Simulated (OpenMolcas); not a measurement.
# AlH3 (SMILES [H][Al]([H])[H]) at 3 levels

Aim: a comparison of 3 runs (HF/3-21G, M06-2X/3-21G, UB3LYP/3-21G) of AlH3. 

The results are computed with OpenMolcas 26.06.

1 further run of the same task is left out (set aside as unsound or not needed).

### 1 The structure to begin with

The species is AlH3 (4 atoms), meant as a singlet with charge 0. SMILES: `[H][Al]([H])[H]`. The Al1–H4 distance was set to 1.941 Å, away from the relaxed value.

Bond lengths: Al1–H2 1.553 Å, Al1–H3 1.553 Å. Angles: H2–Al1–H3 120.0°.

### 2 The energy at HF/3-21G (run 1)

Contents of run.input:

```
&GATEWAY
 BasLib=$CurrDir
 Coord
 4
 angstrom
 Al       0.200677       0.332269      -0.001095
 H        1.753337       0.301769       0.013495
 H       -0.549123       1.692129      -0.020235
 H       -0.802830      -1.329300       0.004480
 Basis=3-21G
 Group=NoSym

&SEWARD

&SCF
 Thresholds=1e-10 1e-07 1e-07 1e-05
 PrOrbitals=1 1
```

The basis set 3-21G is read from a file made from the Basis Set Exchange's data (not shown).

On the command line:

```bash
$ export MOLCAS_MEM=1860
$ pymolcas run.input > run.log
```

Log:

```text
--- Start Module: gateway ---
[...]
--- Stop Module: gateway /rc=_RC_ALL_IS_WELL_ ---
--- Start Module: seward ---
[...]
      Basis functions           19
--- Stop Module: seward /rc=_RC_ALL_IS_WELL_ ---
--- Start Module: scf ---
[...]
       Convergence after   8 Iterations
[...]
::    Total SCF energy                               -242.2628556804
[...]
      Total spin, S                                     0.0000000000
[...]
      Total electronic charge=   16.000000
      Total            charge=   -0.000000
[...]
      Dipole Moment (debye):
      Origin of the operator (angstrom)=    0.1939    0.3211   -0.0011
                   X=  4.2308E-01               Y=  7.0049E-01               Z= -2.1874E-03           Total=  8.1834E-01
      Quadrupole Moment (debye*angstrom):
[...]
--- Stop Module: scf /rc=_RC_ALL_IS_WELL_ ---
[...]
```

Run time: 1.2 s. Hardware: 1 thread of Intel Xeon 6975P-C (Granite Rapids), shared host; peak memory 0.37 GiB.

### 3 A single-point energy at M06-2X/3-21G (run 2)

Contents of run.inp:

```
&gateway
  baslib=$CurrDir
  coord
  4
  angstrom
  Al       0.200677       0.332269      -0.001095
  H        1.753337       0.301769       0.013495
  H       -0.549123       1.692129      -0.020235
  H       -0.802830      -1.329300       0.004480
  basis=3-21G
  group=NoSym

&seward
  gridinput
  Grid=UltraFine
  End of Grid

&scf
  ksdft=M062X
  thresholds=1e-10 1e-07 1e-07 1e-05
  prorbitals=1 1
```

The basis set 3-21G is read from a file made from the Basis Set Exchange's data (not shown).

On the command line:

```bash
$ export MOLCAS_MEM=1860
$ pymolcas run.inp > run.log
```

Log:

```text
--- Start Module: gateway ---
[...]
--- Stop Module: gateway /rc=_RC_ALL_IS_WELL_ ---
--- Start Module: seward ---
[...]
      Basis functions           19
--- Stop Module: seward /rc=_RC_ALL_IS_WELL_ ---
--- Start Module: scf ---
[...]
       Convergence after   9 Iterations
[...]
::    Total KS-DFT energy                            -242.7676680407
[...]
      Total spin, S                                     0.0000000000
[...]
      Total electronic charge=   16.000000
      Total            charge=   -0.000000
[...]
      Dipole Moment (debye):
      Origin of the operator (angstrom)=    0.1939    0.3211   -0.0011
                   X=  3.8197E-01               Y=  6.3244E-01               Z= -1.9923E-03           Total=  7.3884E-01
      Quadrupole Moment (debye*angstrom):
[...]
--- Stop Module: scf /rc=_RC_ALL_IS_WELL_ ---
[...]
```

It took 2.5 s on 1 thread of Intel Xeon 6975P-C (Granite Rapids), shared host; peak memory 0.37 GiB.

### 4 The energy at UB3LYP/3-21G (run 3)

Contents of run.inp:

```
&GATEWAY
  BasLib=$CurrDir
  Coord
  4
  angstrom
  Al       0.200677       0.332269      -0.001095
  H        1.753337       0.301769       0.013495
  H       -0.549123       1.692129      -0.020235
  H       -0.802830      -1.329300       0.004480
  Basis=3-21G
  Group=NoSym

&SEWARD
  GridInput
  Grid=UltraFine
  End of Grid

&SCF
  UHF
  KSDFT=B3LYP
  Thresholds=1e-10 1e-07 1e-07 1e-05
  Scramble=0.25
  PrOrbitals=1 1
```

The basis set 3-21G is read from a file made from the Basis Set Exchange's data (not shown).

On the command line:

```bash
$ export MOLCAS_MEM=1860
$ pymolcas run.inp > run.log
```

Log:

```text
--- Start Module: gateway ---
[...]
--- Stop Module: gateway /rc=_RC_ALL_IS_WELL_ ---
--- Start Module: seward ---
[...]
      Basis functions           19
--- Stop Module: seward /rc=_RC_ALL_IS_WELL_ ---
--- Start Module: scf ---
[...]
       Convergence after  13 Iterations
[...]
::    Total KS-DFT energy                            -242.8431346979
[...]
      Total spin, S                                    -0.0000000000
[...]
      Total electronic charge=   16.000000
      Total            charge=   -0.000000
[...]
      Dipole Moment (debye):
      Origin of the operator (angstrom)=    0.1939    0.3211   -0.0011
                   X=  3.6991E-01               Y=  6.1246E-01               Z= -1.9269E-03           Total=  7.1551E-01
      Quadrupole Moment (debye*angstrom):
[...]
--- Stop Module: scf /rc=_RC_ALL_IS_WELL_ ---
[...]
```

Run time: 3.9 s. Hardware: 1 thread of Intel Xeon 6975P-C (Granite Rapids), shared host; peak memory 0.37 GiB.

### 5 All runs side by side

```tsv
run	level	integration grid	scramble	energy (Eh)	dipole moment (D)	HOMO energy (eV)	LUMO energy (eV)	wall time
1	HF/3-21G	–	–	-242.262856	0.82	-10.69	0.72	1.2 s
2	M06-2X/3-21G	UltraFine	–	-242.767668	0.74	-8.91	-1.27	2.5 s
3	UB3LYP/3-21G	UltraFine	0.25	-242.843135	0.72	-7.76	-2.14	3.9 s
```

### 6 What came out

| quantity | value |
| --- | --- |
| run 3: total energy | -242.84313 Eh |
| run 3: dipole moment | 0.72 D |
| run 3: HOMO energy | -7.76 eV |
| run 3: LUMO energy | -2.14 eV |
| run 3: HOMO–LUMO gap | 5.62 eV |

What this shows: The dipole moment (its size) runs from 0.72 D (UB3LYP/3-21G) to 0.82 D (HF/3-21G). The HOMO–LUMO gap runs from 5.62 eV (UB3LYP/3-21G) to 11.41 eV (HF/3-21G). Totals of different functionals can't be ranked against each other. All runs together took 7.6 s, the longest 3.9 s.
